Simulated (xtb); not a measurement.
# [C5H10]+ (SMILES C[CH+][CH]CC) at GFN2-xTB, part 2 of 2

xtb 6.7.1. The steps go on from the part before.

## Step 3: The distorted shape

Contents of start.xyz:

```xyz
15
C5H10
C     -1.35570     1.12175     1.86969
C     -0.57852     0.53501     0.79385
C     -0.41650    -0.81847     0.61713
C      0.34942    -1.46402    -0.43981
C      1.05882    -0.61985    -1.46944
H     -2.11368     1.80233     1.46105
H     -0.72618     1.80298     2.45785
H     -1.81958     0.38694     2.52211
H      0.03642     1.42499    -0.10834
H     -0.89916    -1.48358     1.32510
H      1.06276    -2.15931     0.04087
H     -0.31666    -2.19305    -0.93832
H      0.35930    -0.00449    -2.03553
H      1.78438     0.05093    -1.00941
H      1.58804    -1.25764    -2.17184
```

Started as:

```bash
xtb start.xyz -c 1 -u 1 --grad --json --gfn2 > start.out
```

The program printed:

```text
* xtb version 6.7.1
   ID    Z sym.   atoms
    1    6 C      1-5
    2    1 H      6-15

           -------------------------------------------------
          |                Calculation Setup                |
           -------------------------------------------------

          program call               : xtb start.xyz -c 1 -u 1 --grad --json --gfn2
          coordinate file            : start.xyz
          omp threads                :                     1

           -------------------------------------------------
          |                 G F N 2 - x T B                 |
           -------------------------------------------------

      * Hamiltonian:
        H0-scaling (s, p, d)           1.850000    2.230000    2.230000
        zeta-weighting                 0.500000
      * Dispersion:
        s8                             2.700000
        a1                             0.520000
        a2                             5.000000
        s9                             5.000000
      * Repulsion:
        kExp                           1.500000    1.000000
        rExp                           1.000000
      * Coulomb:
        alpha                          2.000000
        third order                    shell-resolved
        anisotropic                    true
        a3                             3.000000
        a5                             4.000000
        cn-shift                       1.200000
        cn-exp                         4.000000
        max-rad                        5.000000

          ...................................................
          :                      SETUP                      :
          :.................................................:
          :  # basis functions                  30          :
          :  # atomic orbitals                  30          :
          :  # shells                           20          :
          :  # electrons                        29          :
          :  max. iterations                   250          :
          :  Hamiltonian                  GFN2-xTB          :
          :  restarted?                      false          :
          :  GBSA solvation                  false          :
          :  PC potential                    false          :
          :  electronic temp.          300.0000000     K    :
          :  accuracy                    1.0000000          :
          :  -> integral cutoff          0.2500000E+02      :
          :  -> integral neglect         0.1000000E-07      :
          :  -> SCF convergence          0.1000000E-05 Eh   :
          :  -> wf. convergence          0.1000000E-03 e    :
          :  Broyden damping             0.4000000          :
          :  net charge                          1          :
          :  unpaired electrons                  1          :
          ...................................................

 iter      E             dE          RMSdq      gap      omega  full diag
   1    -15.4383070 -0.154383E+02  0.407E+00    4.69       0.0  T
   2    -15.4692046 -0.308976E-01  0.199E+00    4.03       1.0  T
   3    -15.4696189 -0.414319E-03  0.187E+00    4.63       1.0  T
   4    -15.4990784 -0.294595E-01  0.247E-01    4.36       1.0  T
   5    -15.4993646 -0.286221E-03  0.957E-02    4.37       1.0  T
   6    -15.4993860 -0.213082E-04  0.514E-02    4.37       1.0  T
   7    -15.4993878 -0.186233E-05  0.197E-02    4.37       1.3  T
   8    -15.4993925 -0.468503E-05  0.603E-03    4.37       4.3  T
   9    -15.4993926 -0.130291E-06  0.235E-03    4.37      11.0  T
  10    -15.4993927 -0.887426E-07  0.776E-04    4.37      33.3  T
  11    -15.4993927 -0.171106E-08  0.295E-04    4.37      87.5  T

   *** convergence criteria satisfied after 11 iterations ***

         #    Occupation            Energy/Eh            Energy/eV
      -------------------------------------------------------------
         1        2.0000           -0.8403051             -22.8659
       ...           ...                  ...                  ...
         9        2.0000           -0.6733350             -18.3224
        10        2.0000           -0.6583948             -17.9158
        11        2.0000           -0.6455137             -17.5653
        12        2.0000           -0.6237897             -16.9742
        13        2.0000           -0.6231674             -16.9572
        14        2.0000           -0.6132832             -16.6883
        15        1.0000           -0.5852848             -15.9264 (HOMO)
        16                         -0.4246108             -11.5542 (LUMO)
        17                         -0.3155839              -8.5875
        18                         -0.0870113              -2.3677
        19                         -0.0607869              -1.6541
        20                         -0.0460507              -1.2531
       ...                                ...                  ...
        30                          0.3132330               8.5235
      -------------------------------------------------------------
                  HL-Gap            0.1606740 Eh            4.3722 eV
             Fermi-level           -0.5521159 Eh          -15.0238 eV

 SCC (total)                   0 d,  0 h,  0 min,  0.005 sec
 SCC setup                      ...        0 min,  0.000 sec (  1.320%)
 Dispersion                     ...        0 min,  0.000 sec (  1.026%)
 classical contributions        ...        0 min,  0.000 sec (  0.364%)
 integral evaluation            ...        0 min,  0.001 sec ( 13.922%)
 iterations                     ...        0 min,  0.003 sec ( 47.763%)
 molecular gradient             ...        0 min,  0.002 sec ( 33.513%)
 printout                       ...        0 min,  0.000 sec (  1.955%)

         :::::::::::::::::::::::::::::::::::::::::::::::::::::
         ::                     SUMMARY                     ::
         :::::::::::::::::::::::::::::::::::::::::::::::::::::
         :: total energy             -15.253208616638 Eh    ::
         :: gradient norm              0.104583675529 Eh/a0 ::
         :: HOMO-LUMO gap              4.372161299251 eV    ::
         ::.................................................::
         :: SCC energy               -15.499381924413 Eh    ::
         :: -> isotropic ES            0.089763909802 Eh    ::
         :: -> anisotropic ES         -0.016509292438 Eh    ::
         :: -> anisotropic XC          0.016364589887 Eh    ::
         :: -> dispersion             -0.006182107559 Eh    ::
         :: repulsion energy           0.246173307776 Eh    ::
         :: add. restraining           0.000000000000 Eh    ::
         :: total charge               1.000000000018 e     ::
         :::::::::::::::::::::::::::::::::::::::::::::::::::::

           -------------------------------------------------
          |                Property Printout                |
           -------------------------------------------------

    * Orbital Energies and Occupations

         #    Occupation            Energy/Eh            Energy/eV
      -------------------------------------------------------------
         1        2.0000           -0.8403051             -22.8659
       ...           ...                  ...                  ...
         3        2.0000           -0.7864476             -21.4003
         4        2.0000           -0.7643436             -20.7988
         5        2.0000           -0.7259526             -19.7542
         6        2.0000           -0.7132079             -19.4074
         7        2.0000           -0.7010353             -19.0761
         8        2.0000           -0.6878509             -18.7174
         9        2.0000           -0.6733350             -18.3224
        10        2.0000           -0.6583948             -17.9158
        11        2.0000           -0.6455137             -17.5653
        12        2.0000           -0.6237897             -16.9742
        13        2.0000           -0.6231674             -16.9572
        14        2.0000           -0.6132832             -16.6883
        15        1.0000           -0.5852848             -15.9264 (HOMO)
        16                         -0.4246108             -11.5542 (LUMO)
        17                         -0.3155839              -8.5875
        18                         -0.0870113              -2.3677
        19                         -0.0607869              -1.6541
        20                         -0.0460507              -1.2531
        21                         -0.0330356              -0.8989
        22                          0.0027298               0.0743
        23                          0.0109341               0.2975
        24                          0.0271696               0.7393
        25                          0.0313480               0.8530
        26                          0.0702803               1.9124
       ...                                ...                  ...
        30                          0.3132330               8.5235
      -------------------------------------------------------------
                  HL-Gap            0.1606740 Eh            4.3722 eV
             Fermi-level           -0.5521159 Eh          -15.0238 eV

     #   Z          covCN         q      C6AA      α(0)
     1   6 C        3.755    -0.124    22.928     6.827
     2   6 C        2.477     0.042    27.287     8.529
     3   6 C        2.890     0.018    27.598     8.613
     4   6 C        3.802    -0.058    21.612     6.619
     5   6 C        3.752    -0.130    23.054     6.847
     6   1 H        0.924     0.157     1.345     1.813
     7   1 H        0.923     0.159     1.331     1.805
     8   1 H        0.925     0.109     1.706     2.042
     9   1 H        0.515     0.096     2.675     2.776
    10   1 H        0.925     0.110     1.694     2.035
    11   1 H        0.922     0.165     1.293     1.778
    12   1 H        0.922     0.165     1.292     1.778
    13   1 H        0.925     0.099     1.798     2.097
    14   1 H        0.925     0.098     1.805     2.101
    15   1 H        0.925     0.092     1.863     2.135

 Mol. C6AA /au·bohr⁶  :       1408.542749
 Mol. C8AA /au·bohr⁸  :      31470.485186
 Mol. α(0) /au        :         57.794526

Wiberg/Mayer (AO) data.
largest (>0.10) Wiberg bond orders for each atom

 ---------------------------------------------------------------------------
     #   Z sym  total        # sym  WBO       # sym  WBO       # sym  WBO
 ---------------------------------------------------------------------------
     1   6 C    3.980 --     2 C    1.199     8 H    0.963     6 H    0.869
                             7 H    0.864
     2   6 C    3.851 --     3 C    1.525     1 C    1.199     9 H    0.917
     3   6 C    3.905 --     2 C    1.525     4 C    1.186    10 H    0.944
     4   6 C    3.984 --     3 C    1.186     5 C    1.042    11 H    0.836
                            12 H    0.836
     5   6 C    3.983 --     4 C    1.042    15 H    0.978    14 H    0.941
                            13 H    0.940
     6   1 H    0.973 --     1 C    0.869
     7   1 H    0.972 --     1 C    0.864
     8   1 H    0.988 --     1 C    0.963
     9   1 H    0.991 --     2 C    0.917
    10   1 H    0.988 --     3 C    0.944
    11   1 H    0.968 --     4 C    0.836
    12   1 H    0.967 --     4 C    0.836
    13   1 H    0.990 --     5 C    0.940
    14   1 H    0.990 --     5 C    0.941
    15   1 H    0.991 --     5 C    0.978
 ---------------------------------------------------------------------------

Topologies differ in total number of bonds
Writing topology from bond orders to xtbtopo.mol

molecular dipole:
                 x           y           z       tot (Debye)
 q only:       -0.538      -0.398       0.783
   full:       -0.568      -0.441       0.828       2.787
molecular quadrupole (traceless):
                xx          xy          yy          xz          yz          zz
 q only:       -3.939      -4.683       2.795      -7.546       6.211       1.144
  q+dip:       -4.765      -4.345       4.290      -7.671       5.651       0.475
   full:       -3.982      -4.429       3.327      -6.835       5.861       0.654

           -------------------------------------------------
          | TOTAL ENERGY              -15.253208616638 Eh   |
          | GRADIENT NORM               0.104583675529 Eh/α |
          | HOMO-LUMO GAP               4.372161299251 eV   |
           -------------------------------------------------

------------------------------------------------------------------------
------------------------------------------------------------------------
 total:
 * wall-time:     0 d,  0 h,  0 min,  0.013 sec
 *  cpu-time:     0 d,  0 h,  0 min,  0.013 sec
 * ratio c/w:     1.000 speedup
 SCF:
 * wall-time:     0 d,  0 h,  0 min,  0.005 sec
 *  cpu-time:     0 d,  0 h,  0 min,  0.005 sec
 * ratio c/w:     1.000 speedup
```

Standard error:

```text
normal termination of xtb
```

Run time: 0.034 s. Hardware: 1 thread of Intel Xeon Platinum 8375C at 2.90GHz (Ice Lake), shared host.

## Step 4: What came out

The summary covers parts 1 to 2.

Level: GFN2-xTB.

| quantity | value |
| --- | --- |
| first shape: total energy | -15.28747 Eh |
| first shape: HOMO energy (partly filled) | -15.98 eV |
| first shape: LUMO energy | -11.63 eV |
| first shape: dispersion energy | -15.91 kJ/mol |
| first shape: largest force on an atom | 0.006 eV/Å |
| first shape: mean polarisability (D4 model) | 57.1 bohr³ |
| distorted shape: total energy | -15.25321 Eh |
| distorted shape: HOMO energy (partly filled) | -15.93 eV |
| distorted shape: LUMO energy | -11.55 eV |
| distorted shape: dispersion energy | -16.23 kJ/mol |
| distorted shape: largest force on an atom | 4.180 eV/Å |
| distorted shape: mean polarisability (D4 model) | 57.8 bohr³ |
| energy change with the C2–H9 bond stretched from 1.084 to 1.409 Å | 0.932 eV |

With the C2–H9 bond stretched from 1.084 to 1.409 Å the energy rises by 0.93 eV (89.9 kJ/mol).
